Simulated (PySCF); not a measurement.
# wB97X-V/STO-3G run of SiO (SMILES O=[Si])

Aim: the energy change on altering one bond length of SiO at wB97X-V/STO-3G, from 2 runs. The job is set up through a Python script.

Program for the calculation: PySCF 2.14.0.

32 further runs of the same task are left out: 14 that didn't finish, 18 set aside as unsound or not needed.

**1. Starting point**

SiO has 2 atoms, charge 0, and is taken as a singlet. As SMILES, `O=[Si]`. The shape is that of a PBE0-D4/def2-TZVP optimisation.

Bond lengths: O1–Si2 1.509 Å.

**2. A single-point energy at wB97X-V/STO-3G**

input.py reads:

```python
# O=[Si]
from pyscf import gto, dft

mol = gto.Mole()
mol.atom = 'O -0.640700 0.231500 -0.324000; Si 0.640700 -0.231500 0.324000'
mol.verbose = 3
mol.spin = 0
mol.charge = 0
mol.basis = 'sto-3g'
mol.max_memory = 1860
mol.build()

mf = dft.RKS(mol)
mf.xc = 'wb97x-v'
mf.grids.level = 5
mf.conv_tol = 1e-10
mf.nlcgrids.level = 1
mf.kernel()
if not mf.converged:
    mf = mf.newton().run(mf.mo_coeff, mf.mo_occ)

etot = mf.e_tot
print('E(%s) = %.9f' % ('WB97X-V', etot))
```

Run with:

```bash
OMP_NUM_THREADS=1 python input.py
```

Log:

```text
converged SCF energy = -360.213618267315
E(WB97X-V) = -360.213618267
```

Run time: 5.7 s. Hardware: 1 thread of Arm Neoverse V1, shared host; peak memory 0.16 GiB.

**3. The distorted shape at the same level**

run.py reads:

```python
from pyscf import gto, dft

molecule = gto.M(
    atom=[
    ('O', (-2.178379, 0.787100, -1.101600)),
    ('Si', (0.640700, -0.231500, 0.324000)),
],
    max_memory=1860,
    verbose=4,
    basis='sto-3g',
)

calc0 = dft.RKS(molecule, xc='wb97x-v')
calc0.conv_tol = 1e-10
calc0.nlcgrids.level = 1
calc0.grids.level = 5
calc0.kernel()
if not calc0.converged:
    calc0 = calc0.newton().run(calc0.mo_coeff, calc0.mo_occ)

e_final = calc0.e_tot
print('E = %.10f Eh' % e_final)
```

Run with:

```bash
OMP_NUM_THREADS=1 python run.py
```

Log:

```text
PySCF version 2.14.0

[INPUT] num. atoms = 2
[INPUT] num. electrons = 22
[INPUT] charge = 0
[INPUT] spin (= nelec alpha-beta = 2S) = 0
[INPUT] symmetry False subgroup None
[INPUT] Mole.unit = angstrom
[INPUT] Symbol           X                Y                Z      unit          X                Y                Z       unit  Magmom
[INPUT]  1 O     -2.178379000000   0.787100000000  -1.101600000000 AA   -4.116539705504   1.487403432645  -2.081722298821 Bohr   0.0
[INPUT]  2 Si     0.640700000000  -0.231500000000   0.324000000000 AA    1.210747528009  -0.437471597837   0.612271264359 Bohr   0.0

nuclear repulsion = 17.8560647371363
number of shells = 8
number of NR pGTOs = 42
number of NR cGTOs = 14
basis = sto-3g
ecp = {}

[... 85 lines left out ...]
converged SCF energy = -359.665651706125
E = -359.6656517061 Eh
```

It took 23 s on 1 thread of Arm Neoverse V1, shared host; peak memory 0.16 GiB.

**4. Summary of results**

Level: wB97X-V/STO-3G.

| quantity | value |
| --- | --- |
| first shape: total energy | -360.21362 Eh |
| first shape: dipole moment | 1.30 D |
| first shape: HOMO energy | -6.79 eV |
| first shape: LUMO energy | 6.16 eV |
| first shape: HOMO–LUMO gap | 12.95 eV |
| distorted shape: total energy | -359.66565 Eh |
| distorted shape: dipole moment | 4.08 D |
| distorted shape: HOMO energy | -1.69 eV |
| distorted shape: LUMO energy | 2.61 eV |
| distorted shape: HOMO–LUMO gap | 4.30 eV |
| energy change with the O1–Si2 bond stretched from 1.509 to 3.319 Å | 14.911 eV |

**Reading.** With the O1–Si2 bond stretched from 1.509 to 3.319 Å the energy rises by 14.91 eV (1439 kJ/mol). The first shape isn't relaxed at this level, so the change isn't measured from a minimum. A restricted reference can't describe the breaking bond well at this length. The minimal basis adds a large error of its own.
